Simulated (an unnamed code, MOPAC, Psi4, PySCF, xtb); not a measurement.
Noncovalent pair: CH2O (SMILES C=O) (first 4 atoms) with CH2O (SMILES C=O); geometry from B3LYP-D3(BJ)/def2-TZVP, rigid monomers moved along the line of their centres of mass till C1···O6 is 3.75 Å.
(charge 0, multiplicity 1):
| atom | x (Å) | y (Å) | z (Å) |
|---|---|---|---|
| C | 0.4344 | -0.1544 | -0.1398 |
| O | -0.1445 | 0.8975 | -0.2220 |
| H | -0.1003 | -1.1209 | -0.1396 |
| H | 1.5356 | -0.2159 | -0.0809 |
| C | -0.0506 | 0.4769 | 3.9285 |
| O | 0.5161 | -0.5297 | 3.5942 |
| H | -0.2146 | 0.7163 | 4.9948 |
| H | -0.4287 | 1.2007 | 3.1850 |

```tsv
level	interaction energy (kcal/mol)	minus MP2/CBS(aug-cc-pVDZ, aug-cc-pVTZ) + ΔCCSD(T)/aug-cc-pVDZ
GFN-FF	-2.22	-0.23
PM3	-0.86	1.13
GFN1-xTB	-1.91	0.08
PBE/def2-TZVPPD	-1.65	0.35
r2SCAN-D3(BJ)/def2-TZVPPD	-2.02	-0.02
B3LYP/6-311+G** (no counterpoise)	-1.58	0.41
B3LYP-D4/def2-TZVPPD	-2.04	-0.05
PBE0-D3(BJ)/def2-TZVPPD	-2.15	-0.16
MP2/6-31G*	-1.42	0.57
MP2/6-31G* (no counterpoise)	-1.89	0.10
MP2/aug-cc-pVDZ	-1.86	0.13
SCS-MP2/aug-cc-pVTZ	-1.80	0.20
MP2/CBS(aug-cc-pVDZ, aug-cc-pVTZ) + ΔCCSD(T)/aug-cc-pVDZ	-1.99	0.00
SAPT0/jun-cc-pV(D+d)Z	-2.46	-0.47
```

 The comparison column counts from a level with limits of its own.

The rows run from -2.46 (SAPT0/jun-cc-pV(D+d)Z) to -0.86 kcal/mol (PM3).

Counterpoise-corrected where a basis set is named; no monomer relaxation. Rows marked so take none.

Correlated levels freeze the cores. CBS: X⁻³ extrapolation of the correlation energy, Hartree–Fock from the larger set. Rows in 6-311+G**, 6-31G* carry no dispersion term and start afresh at each structure (6-31G* with six Cartesian d functions). MP2/6-31G* freezes PySCF's default core. The state reached by PM3 isn't checked.

The values were computed with the unnamed code (Gaussian basis) for Hartree–Fock, density functionals and correlated methods; MOPAC for PM3 (differences of heats of formation); Psi4 for SAPT; PySCF for 6-311+G** rows, 6-31G* rows, the dispersion terms; xtb for the GFN methods.

The unnamed code is a quantum-chemistry and plane-wave program.
